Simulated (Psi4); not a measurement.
**C3HF3 (3,3,3-trifluoroprop-1-yne): PBE0/cc-pVDZ**

Aim: the vertical ionisation energy of C3HF3 (3,3,3-trifluoroprop-1-yne) at PBE0/cc-pVDZ, from 2 runs. 

The calculation is run with Psi4 1.11.

4 further runs of the same task are left out: 4 that didn't finish. Runs told in other sessions of the task aren't counted.

### Step 1. The molecule

C3HF3: 7 atoms, total charge 0, spin state singlet. SMILES: `C#CC(F)(F)F`. The shape is that of a PBE0-D4/def2-TZVP optimisation.

Bond lengths: C1–C2 1.195 Å, C2–C3 1.461 Å, C3–F4 1.335 Å, C3–F5 1.335 Å, C3–F6 1.335 Å, C1–H7 1.066 Å. Angles: C1–C2–C3 180.0°, C2–C3–F4 111.2°, C2–C3–F5 111.2°, C2–C3–F6 111.2°, F4–C3–F5 107.7°, F4–C3–F6 107.7°, F5–C3–F6 107.7°, C2–C1–H7 180.0°.

### Step 2. Energy and gradient at PBE0/cc-pVDZ

c3hf3.xyz reads:

```xyz
7
C3HF3
C      1.240120    -1.224310     0.056870
C      0.389860    -0.384860     0.017830
C     -0.649470     0.641190    -0.029790
F     -1.829820     0.117340    -0.368360
F     -0.353670     1.586810    -0.924540
F     -0.794980     1.236310     1.156350
H      1.997970    -1.972480     0.091640
```

c3hf3_ase.py reads:

```python
import numpy as np
from ase.calculators.psi4 import Psi4
from ase.io import read

mol = read('c3hf3.xyz')
calc = Psi4(atoms=mol, method='pbe0', basis='cc-pVDZ', memory='2200MB', num_threads=1, charge=0, multiplicity=1, label='c3hf3')
calc.psi4.set_options({'puream': True, 'e_convergence': 1e-09, 'd_convergence': 1e-08, 'scf_type': 'pk', 'dft_radial_points': 99, 'dft_spherical_points': 590})
mol.calc = calc

forces = mol.get_forces()
print(f'energy: {mol.get_potential_energy():.6f} eV')
print('forces / eV A^-1')
print(np.round(forces, 5))
```

Launch:

```console
$ python c3hf3_ase.py
```

c3hf3.dat:

```text
[...]
  Running in c1 symmetry.
[...]
  Nuclear repulsion =  231.021486174478355
[...]
  Multiplicity = 1
[...]
  Nalpha       = 23
  Nbeta        = 23
[...]
    Number of basis functions: 89
[...]
   @RKS iter   1:  -413.81885767820137   -3.12570e-01   6.42913e-03 DIIS/ADIIS
[...]
   @RKS iter  10:  -413.97346445831033   -3.06954e-12   4.95660e-09 DIIS
[...]
    Orbital Energies [Eh]
    ---------------------
    Doubly Occupied:
       1A    -24.823086     2A    -24.823065     3A    -24.823065
       4A    -10.503538     5A    -10.278778     6A    -10.271054
       7A     -1.364203     8A     -1.270139     9A     -1.270138
      10A     -0.836295    11A     -0.752595    12A     -0.656083
      13A     -0.622056    14A     -0.622056    15A     -0.566531
      16A     -0.491065    17A     -0.491064    18A     -0.452839
      19A     -0.452838    20A     -0.437644    21A     -0.428497
      22A     -0.335391    23A     -0.335390
[...]
  @RKS Final Energy:  -413.97346445831033
   => Energetics <=
    Nuclear Repulsion Energy =            231.0214861744783548
    One-Electron Energy =               -1030.4385348335674735
    Two-Electron Energy =                 421.5362827347170196
    DFT Exchange-Correlation Energy =     -36.0926985339382114
    Empirical Dispersion Energy =           0.0000000000000000
    VV10 Nonlocal Energy =                  0.0000000000000000
    Total Energy =                       -413.9734644583103318
[...]
 Multipole Moments:
 ------------------------------------------------------------------------------------
     Multipole            Electronic (a.u.)      Nuclear  (a.u.)        Total (a.u.)
 ------------------------------------------------------------------------------------
 L = 1.  Multiply by 2.5417464519 to convert [e a0] to [Debye]
 Dipole X            :         -3.2086738            3.8209523            0.6122785
 Dipole Y            :          3.1677342           -3.7721937           -0.6044595
 Dipole Z            :         -0.1471232            0.1752039            0.0280807
 Magnitude           :                                                    0.8608395
[...]
  -Total Gradient:
     Atom            X                  Y                   Z
    ------   -----------------  -----------------  -----------------
       1       -0.013906527481     0.013727448595    -0.000636888835
       2        0.017266540032    -0.017045412630     0.000791835389
       3       -0.000807423548     0.000796571426    -0.000036064740
       4        0.002835770431     0.001549602985     0.000871448834
       5       -0.000958478530    -0.002228046630     0.002289941582
       6        0.000168869004    -0.001322894612    -0.003066108816
       7       -0.004598441699     0.004540673892    -0.000211161976
[...]
```

Standard output:

```text
energy: -11264.791745 eV
forces / eV A^-1
[[ 0.7151  -0.70589  0.03275]
 [-0.88788  0.87651 -0.04072]
 [ 0.04152 -0.04096  0.00185]
 [-0.14582 -0.07968 -0.04481]
 [ 0.04929  0.11457 -0.11775]
 [-0.00868  0.06803  0.15767]
 [ 0.23646 -0.23349  0.01086]]
```

It took 23 s on 1 thread of Intel Xeon Platinum 8488C (Sapphire Rapids), shared host; peak memory 1.2 GiB.

### Step 3. The doublet cation: the energy at UPBE0/cc-pVDZ

input.inp reads:

```
memory 2200 MB

molecule {
  1 2
  C      1.240120    -1.224310     0.056870
  C      0.389860    -0.384860     0.017830
  C     -0.649470     0.641190    -0.029790
  F     -1.829820     0.117340    -0.368360
  F     -0.353670     1.586810    -0.924540
  F     -0.794980     1.236310     1.156350
  H      1.997970    -1.972480     0.091640
  symmetry c1
  no_reorient
  no_com
}

set {
  basis cc-pVDZ
  reference uks
  puream true
  e_convergence 1e-09
  d_convergence 1e-08
  scf_type pk
  dft_radial_points 99
  dft_spherical_points 590
  maxiter 100
}

E, wfn = energy("pbe0", return_wfn=True)
```

Launch:

```console
$ psi4 input.inp input.out -n 1
```

input.out:

```text
[...]
  Running in c1 symmetry.
[...]
  Nuclear repulsion =  231.021486174478355
[...]
  Multiplicity = 2
[...]
  Nalpha       = 23
  Nbeta        = 22
[...]
    Number of basis functions: 89
[...]
   @UKS iter   1:  -413.26606543958269    2.40222e-01   6.22948e-03 DIIS/ADIIS
[...]
   @UKS iter  59:  -413.53804811368963   -1.25056e-12   9.68726e-10 DIIS
[...]
   @S^2 Observed:                7.522274943E-01
[...]
    Orbital Energies [Eh]
    ---------------------
    Alpha Occupied:
       1A    -25.055436     2A    -25.042907     3A    -25.042594
       4A    -10.743181     5A    -10.644517     6A    -10.640717
       7A     -1.586225     8A     -1.493369     9A     -1.486347
      10A     -1.192467    11A     -1.031711    12A     -0.898442
      13A     -0.868753    14A     -0.844657    15A     -0.839357
      16A     -0.721982    17A     -0.709307    18A     -0.697197
      19A     -0.680362    20A     -0.676390    21A     -0.662278
      22A     -0.648251    23A     -0.640967
    Alpha Virtual:
      24A     -0.324754    25A     -0.296405    26A     -0.152039
[...]
  @UKS Final Energy:  -413.53804811368963
   => Energetics <=
    Nuclear Repulsion Energy =            231.0214861744783548
    One-Electron Energy =               -1018.7211933494012328
    Two-Electron Energy =                 409.9722426016112991
    DFT Exchange-Correlation Energy =     -35.8105835403780475
    Empirical Dispersion Energy =           0.0000000000000000
    VV10 Nonlocal Energy =                  0.0000000000000000
    Total Energy =                       -413.5380481136896265
  UHF NO Occupations:
  HONO-2 :   21  A 1.9996327
  HONO-1 :   22  A 1.9995296
[...]
 Multipole Moments:
 ------------------------------------------------------------------------------------
     Multipole            Electronic (a.u.)      Nuclear  (a.u.)        Total (a.u.)
 ------------------------------------------------------------------------------------
 L = 1.  Multiply by 2.5417464519 to convert [e a0] to [Debye]
 Dipole X            :         37.3758266          -35.7634449            1.6123817
 Dipole Y            :        -36.8870222           35.3072272           -1.5797951
 Dipole Z            :          1.7486856           -1.6399988            0.1086868
 Magnitude           :                                                    2.2599425
[...]
```

It took 74 s on 1 thread of Intel Xeon Platinum 8488C (Sapphire Rapids), shared host; peak memory 1.2 GiB.

### Step 4. Summary of results

At PBE0/cc-pVDZ:

```
                                          quantity          value
                       singlet C3HF3: total energy  -413.97346 Eh
                      singlet C3HF3: dipole moment         2.19 D
                        singlet C3HF3: HOMO energy       -9.13 eV
                        singlet C3HF3: LUMO energy        0.07 eV
                      singlet C3HF3: HOMO–LUMO gap        9.19 eV
           singlet C3HF3: largest force on an atom     1.248 eV/Å
                      doublet cation: total energy  -413.53805 Eh
doublet cation: HOMO energy (highest over α and β)      -17.39 eV
 doublet cation: LUMO energy (lowest over α and β)      -14.48 eV
                              doublet cation: ⟨S²⟩          0.752
vertical ionisation energy (to the doublet cation)      11.848 eV
```

**Reading.** Removing an electron at fixed nuclei costs 11.85 eV (273 kcal/mol). The largest force (singlet C3HF3) is 1.25 eV/Å: the shape isn't a stationary point for this species at this level. The negative HOMO energy of the first species, 9.13 eV, lies 2.72 eV below that difference. With no_com the log's rotational constants are taken about the origin, not the centre of mass, so they aren't the molecule's.
